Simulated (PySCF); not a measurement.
Isomers of C8H6, mass 102.047 u with the commonest isotopes. Method used: PySCF, PBE0-D3(BJ)/def2-SVP geometry optimisation, gas phase. One conformer each, none proved a minimum here; rigid rotors.

Problem. Order these by radius of gyration √(Σ m r²/M), smallest first.
A. `C#CC#CCC#CC`
B. `C1=CC(=C2C=C2)C=C1`
C. `C#CC=C1C=CC=C1`
D. phenylacetylene (`c1cccc(C#C)c1`)

Solution. D (2.029 Å), B (2.051 Å), C (2.141 Å), A (2.827 Å).

Problem. Order these by rotational constant C, smallest first.
A. `C1=CC(=C2C=C2)C=C1`
B. `C#CC#CCC#CC`
C. `C#CC=C1C=CC=C1`
D. `C#Cc1ccccc1` (phenylacetylene)

Solution. B (621.9 MHz), C (1080 MHz), A (1178 MHz), D (1203 MHz).

Problem. Order these by rotational constant B, largest first.
A. `C1=CC(=C2C=C2)C=C1`
B. `C#CC#CCC#CC`
C. phenylacetylene (`C#CC1=CC=CC=C1`)
D. `C#CC=C1C=CC=C1`

Solution. C (1527 MHz), A (1426 MHz), D (1292 MHz), B (691.3 MHz).

| SMILES | point group | Ia (u·Å²) | Ib (u·Å²) | Ic (u·Å²) | κ | μa (D) | μb (D) | μc (D) |
| --- | --- | --- | --- | --- | --- | --- | --- | --- |
| C#CC=C1C=CC=C1 | Cs | 76.66 | 391.24 | 467.91 | -0.92 | 0.53 | 0.10 | 0.00 |
| C1=CC(=C2C=C2)C=C1 | C2v | 74.66 | 354.46 | 429.13 | -0.91 | 4.71 | 0.00 | 0.00 |
| C#Cc1ccccc1 | C2v | 88.96 | 330.98 | 419.94 | -0.86 | 0.65 | 0.00 | 0.00 |
| C#CC#CCC#CC | – | 87.90 | 731.05 | 812.64 | -0.97 | 1.26 | 0.09 | 0.00 |

Time and hardware: 4 timed runs behind this (PBE0-D3(BJ)/def2-SVP geometry optimisation; inputs of 14 atoms) took 24 to 51 s of wall time each, on one thread of Arm Neoverse V2 or Intel Xeon Platinum 8488C (where recorded). Some hosts were shared with other jobs.
